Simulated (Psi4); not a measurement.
# CH3BO (B(CO)H3): BP86/jun-cc-pVTZ (density fitting, sweep point 8)

Aim: the vertical ionisation energy of CH3BO (B(CO)H3) at BP86/jun-cc-pVTZ (density fitting, sweep point 8), from 2 runs. The job is set up through a Python script.

The calculation is run with Psi4 1.11.

## (1) The system as given

CH3BO has 6 atoms, charge 0, and is taken as a singlet. As SMILES, `[H]B([H])([H])<-[C-]#[O+]`. Geometry: relaxed at GFN2-xTB.

Bond lengths: B1–C2 1.474 Å, C2–O3 1.142 Å, B1–H4 1.187 Å, B1–H5 1.186 Å, B1–H6 1.187 Å. Angles: B1–C2–O3 178.9°, C2–B1–H4 105.5°, C2–B1–H5 107.4°, C2–B1–H6 105.7°, H4–B1–H5 112.6°, H4–B1–H6 112.5°, H5–B1–H6 112.6°.

## (2) The energy at BP86/jun-cc-pVTZ (density fitting, sweep point 8)

Input file run.py:

```python
import psi4

psi4.set_memory('1600 MB')
psi4.set_num_threads(1)
psi4.core.set_output_file('run.log', False)

mol = psi4.geometry("""
0 1
B     -0.013250     0.005270    -0.516110
C      0.011910     0.007900     0.957520
O      0.044170    -0.008430     2.099160
H      1.125420     0.004210    -0.852220
H     -0.589380     0.982500    -0.862300
H     -0.578870    -0.991440    -0.826050
symmetry c1
""")

options = {'reference': 'rks', 'puream': True, 'scf_type': 'df', 'dft_radial_points': 99, 'dft_spherical_points': 590}
psi4.set_options(options)

e = psi4.energy('bp86/jun-cc-pVTZ', molecule=mol)
print(f'total energy {e:.8f} hartree = {e * 27.211386:.5f} eV')
```

The run is started by

```
$ python run.py
```

run.log:

```text
[...]
  Running in c1 symmetry.
[...]
  Nuclear repulsion =   57.076153612729442
[...]
  Multiplicity = 1
[...]
  Nalpha       = 11
  Nbeta        = 11
[...]
    Number of basis functions: 159
[...]
   @DF-RKS iter   1:  -139.71149605675686   -2.87365e-01   4.61195e-03 ADIIS/DIIS
[...]
   @DF-RKS iter   9:  -140.01983586249469   -1.51694e-08   4.03563e-07 DIIS
[...]
    Orbital Energies [Eh]
    ---------------------
    Doubly Occupied:
       1A    -18.895701     2A    -10.055832     3A     -6.472771
       4A     -1.093535     5A     -0.605124     6A     -0.506034
       7A     -0.458339     8A     -0.458265     9A     -0.367785
      10A     -0.311245    11A     -0.310806
[...]
  @DF-RKS Final Energy:  -140.01983586249469
   => Energetics <=
    Nuclear Repulsion Energy =             57.0761536127294420
    One-Electron Energy =                -301.4032072590441089
    Two-Electron Energy =                 123.4209113841525181
    DFT Exchange-Correlation Energy =     -19.1136936003325602
    Empirical Dispersion Energy =           0.0000000000000000
    VV10 Nonlocal Energy =                  0.0000000000000000
    Total Energy =                       -140.0198358624946877
[...]
 Multipole Moments:
 ------------------------------------------------------------------------------------
     Multipole            Electronic (a.u.)      Nuclear  (a.u.)        Total (a.u.)
 ------------------------------------------------------------------------------------
 L = 1.  Multiply by 2.5417464519 to convert [e a0] to [Debye]
 Dipole X            :          0.0619300           -0.0565855            0.0053444
 Dipole Y            :          0.0129618           -0.0100865            0.0028753
 Dipole Z            :          3.9108417           -3.5122344            0.3986073
 Magnitude           :                                                    0.3986535
[...]
```

Standard output:

```text
total energy -140.01983586 hartree = -3810.13380 eV
```

It took 51 s on 1 thread of Intel Xeon at 2.50GHz (Skylake/Cascade Lake), shared host; peak memory 0.99 GiB.

## (3) The doublet cation at the same level

Input file ch3bo.py:

```python
import psi4

psi4.set_memory('1600 MB')
psi4.set_num_threads(1)
psi4.set_output_file('psi4.out', False)

molecule = psi4.geometry("""
1 2
B     -0.013250     0.005270    -0.516110
C      0.011910     0.007900     0.957520
O      0.044170    -0.008430     2.099160
H      1.125420     0.004210    -0.852220
H     -0.589380     0.982500    -0.862300
H     -0.578870    -0.991440    -0.826050
symmetry c1
""")

psi4.set_options({
    'reference': 'uks',
    'puream': True,
    'scf_type': 'df',
    'dft_radial_points': 99,
    'dft_spherical_points': 590,
    'maxiter': 150,
})

e = psi4.energy("bp86/jun-cc-pVTZ", molecule=molecule)
print(f'bp86/jun-cc-pVTZ energy: {e:.10f} Eh')
```

The run is started by

```
$ python ch3bo.py
```

psi4.out:

```text
[...]
  Running in c1 symmetry.
[...]
  Nuclear repulsion =   57.076153612729442
[...]
  Multiplicity = 2
[...]
  Nalpha       = 11
  Nbeta        = 10
[...]
    Number of basis functions: 159
[...]
   @DF-UKS iter   1:  -139.38188540497731    4.22457e-02   3.55147e-03 ADIIS/DIIS
[...]
   @DF-UKS iter  19:  -139.57140108029864   -3.58702e-08   1.46239e-07 DIIS
[...]
   @S^2 Observed:                7.551355395E-01
[...]
    Orbital Energies [Eh]
    ---------------------
    Alpha Occupied:
       1A    -19.172340     2A    -10.322932     3A     -6.803473
       4A     -1.355120     5A     -0.900023     6A     -0.764649
       7A     -0.724451     8A     -0.712820     9A     -0.676653
      10A     -0.637736    11A     -0.604325
    Alpha Virtual:
      12A     -0.366774    13A     -0.354783    14A     -0.192135
      15A     -0.149160    16A     -0.139358    17A     -0.134749
      18A     -0.126321    19A     -0.123778    20A     -0.122831
      21A     -0.072282    22A     -0.070502    23A     -0.069020
      24A     -0.038129    25A     -0.020723    26A     -0.013376
[...]
  @DF-UKS Final Energy:  -139.57140108029864
   => Energetics <=
    Nuclear Repulsion Energy =             57.0761536127294420
    One-Electron Energy =                -295.1858625389813824
    Two-Electron Energy =                 117.3200446536571349
    DFT Exchange-Correlation Energy =     -18.7817368077038580
    Empirical Dispersion Energy =           0.0000000000000000
    VV10 Nonlocal Energy =                  0.0000000000000000
    Total Energy =                       -139.5714010802986422
[...]
 Multipole Moments:
 ------------------------------------------------------------------------------------
     Multipole            Electronic (a.u.)      Nuclear  (a.u.)        Total (a.u.)
 ------------------------------------------------------------------------------------
 L = 1.  Multiply by 2.5417464519 to convert [e a0] to [Debye]
 Dipole X            :         -0.0506790           -0.0565855           -0.1072646
 Dipole Y            :          0.1482258           -0.0100865            0.1381394
 Dipole Z            :          2.1360537           -3.5122344           -1.3761807
 Magnitude           :                                                    1.3872496
[...]
```

Standard output:

```text
bp86/jun-cc-pVTZ energy: -139.5714010803 Eh
```

Run time: 2.6 min. Hardware: 1 thread of Intel Xeon at 2.50GHz (Skylake/Cascade Lake), shared host; peak memory 1 GiB.

## (4) What came out

At BP86/jun-cc-pVTZ (density fitting, sweep point 8):

| quantity | value |
| --- | --- |
| singlet CH3BO: total energy | -140.01984 Eh |
| singlet CH3BO: dipole moment | 1.01 D |
| singlet CH3BO: HOMO energy | -8.46 eV |
| singlet CH3BO: LUMO energy | -2.60 eV |
| singlet CH3BO: HOMO–LUMO gap | 5.86 eV |
| doublet cation: total energy | -139.57140 Eh |
| doublet cation: HOMO energy (highest over α and β) | -16.04 eV |
| doublet cation: LUMO energy (lowest over α and β) | -15.92 eV |
| doublet cation: ⟨S²⟩ | 0.755 |
| vertical ionisation energy (to the doublet cation) | 12.203 eV |

**Reading.** The vertical ionisation energy comes to 12.20 eV (281 kcal/mol). −ε(HOMO) before ionisation, 8.46 eV, is 3.75 eV below this ionisation energy.
